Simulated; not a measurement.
# [AlH4]− (SMILES [H][Al-]([H])([H])[H]): HSE06/3-21G

Aim: the energy change on altering one bond length of [AlH4]− at HSE06/3-21G, from 2 runs. 

Program for the calculation: unnamed code.

6 further runs of the same task are left out: 6 that didn't finish.

**1. The molecule**

[AlH4]−: 5 atoms, total charge -1, spin state singlet. SMILES: `[H][Al-]([H])([H])[H]`. The shape comes from GFN2-xTB, which is rough for such elements, and wasn't checked as a minimum.

Bond lengths: Al1–H2 1.627 Å, Al1–H3 1.628 Å, Al1–H4 1.628 Å, Al1–H5 1.628 Å. Angles: H2–Al1–H3 109.3°, H2–Al1–H4 109.4°, H2–Al1–H5 109.6°, H3–Al1–H4 109.3°, H3–Al1–H5 109.5°, H4–Al1–H5 109.6°.

**2. A single-point energy at HSE06/3-21G**

File run.yaml:

```yaml
crystal:
  periodic: [false, false, false]
  atoms:
    - {symbol: Al, position_ang: [-0.001450, -0.001080, -0.000010]}
    - {symbol: H, position_ang: [0.012860, -0.019320, 1.627070]}
    - {symbol: H, position_ang: [1.530040, 0.013000, -0.552880]}
    - {symbol: H, position_ang: [-0.773910, 1.334120, -0.520140]}
    - {symbol: H, position_ang: [-0.767540, -1.326720, -0.554050]}
basis:
  gaussian:
    orbitals: 3-21G.json
total_charge: -1
hamiltonian:
  xc: {name: HSE06}
accuracy: high
```

The basis set 3-21G is read from a file made from the Basis Set Exchange's data (not shown).

Run with:

```
$ dft run run.yaml --threads 1 --pin off --max-ram 2610MiB --events-out events.jsonl --progress --plain --runs-dir runs
```

The log of the run:

```text
Warning: RAYON_NUM_THREADS=1 ignored (pool sized by the plan → 1); use --threads N
Functional definition: HSE06
  name "HSE06"
  parameter a = 0.25
  parameter omega = 0.11/bohr
  exchange = pbe_x - a*pbe_x_sr(omega) + a*exact_x_sr(omega)
  correlation = pbe_c
425 factors; integrals over basis functions are off by at most 2.7e-9 eV
81 factors; integrals over basis functions are off by at most 1.8e-9 eV
mean field evaluation 1: about -6621.5393 eV, gradient 7.0e0 eV
mean field evaluation 2: about -6621.7035 eV, gradient 3.0e0 eV
mean field evaluation 4: about -6621.7414 eV, gradient 3.3e-1 eV
mean field evaluation 8: about -6621.7409 eV, gradient 1.5e-3 eV
mean field -6621.74093979 eV, -243.3444911600 hartree, gradient 1.1e-8 eV, S^2 0.000000; 0 other end points of the search recorded, 0 dependent functions left out
reference -6621.74094345 eV, -243.3444912946 hartree; 9, 9 occupied and 12, 12 virtual orbitals, 425 factors
Total energy: -6621.74094345 eV, -243.3444912946 hartree
```

It took 1.1 s on 1 thread of Arm Neoverse V1, shared host.

**3. The distorted shape at the same level**

File input.yaml:

```yaml
crystal:
  periodic: [false, false, false]
  atoms:
    - {symbol: Al, position_ang: [-0.005028, 0.003480, -0.406824]}
    - {symbol: H, position_ang: [0.012860, -0.019320, 1.627070]}
    - {symbol: H, position_ang: [1.526462, 0.017560, -0.959694]}
    - {symbol: H, position_ang: [-0.777488, 1.338680, -0.926954]}
    - {symbol: H, position_ang: [-0.771118, -1.322160, -0.960864]}
basis:
  gaussian: {orbitals: 3-21G.json}
accuracy: high
hamiltonian: {xc: {name: HSE06}}
total_charge: -1
```

The basis set 3-21G is read from a file made from the Basis Set Exchange's data (not shown).

Run with:

```
$ dft run input.yaml --threads 1 --pin off --max-ram 2610MiB --events-out events.jsonl --progress --plain --runs-dir runs
```

The log of the run:

```text
Warning: RAYON_NUM_THREADS=1 ignored (pool sized by the plan → 1); use --threads N
Functional definition: HSE06
  name "HSE06"
  parameter a = 0.25
  parameter omega = 0.11/bohr
  exchange = pbe_x - a*pbe_x_sr(omega) + a*exact_x_sr(omega)
  correlation = pbe_c
422 factors; integrals over basis functions are off by at most 3.1e-9 eV
79 factors; integrals over basis functions are off by at most 1.9e-9 eV
mean field evaluation 1: about -6621.0436 eV, gradient 7.8e0 eV
mean field evaluation 2: about -6621.2104 eV, gradient 4.7e0 eV
mean field evaluation 4: about -6621.3219 eV, gradient 8.5e-2 eV
mean field evaluation 8: about -6621.3205 eV, gradient 1.0e-3 eV
mean field -6621.32053730 eV, -243.3290416536 hartree, gradient 1.6e-8 eV, S^2 0.000000; 0 other end points of the search recorded, 0 dependent functions left out
reference -6621.32054100 eV, -243.3290417896 hartree; 9, 9 occupied and 12, 12 virtual orbitals, 422 factors
Total energy: -6621.32054100 eV, -243.3290417896 hartree
```

It took 1.1 s on 1 thread of Arm Neoverse V1, shared host.

**4. Results**

Level: HSE06/3-21G.

| quantity | value |
| --- | --- |
| first shape: total energy | -243.34449 Eh |
| distorted shape: total energy | -243.32904 Eh |
| energy change with the Al1–H2 bond stretched from 1.627 to 2.034 Å | 0.420 eV |

What this shows: With the Al1–H2 bond stretched from 1.627 to 2.034 Å the energy rises by 0.42 eV (9.7 kcal/mol). The first shape isn't relaxed at this level, so the change isn't measured from a minimum.
